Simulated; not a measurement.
Input:

Input:
```yaml
crystal:
  periodic: [false, false, false]
  atoms:
    - {symbol: C, position_ang: [0.04738605, -0.73399474, -0.76077700]}
    - {symbol: S, position_ang: [-0.05175946, -0.05642156, 0.82248580]}
    - {symbol: C, position_ang: [-0.02223317, 0.71256593, -0.86933753]}
    - {symbol: H, position_ang: [0.77601324, -1.44171845, -1.12765131]}
    - {symbol: H, position_ang: [0.86305124, 1.29896650, -1.09971049]}
    - {symbol: H, position_ang: [-0.96183053, 1.17406972, -1.15172393]}
basis:
  gaussian:
    orbitals: 6-31G*
magnetization: {spin_polarized: true, initial_magnetization: 1}
correlation: {method: ccsd_t, electrons: outside_noble_gas}
```

**Question.** What final total energy does it print?

**Answer.** -475.31589 Eh (CCSD(T)/6-31G*).

It need not be the lowest isomer of its formula.
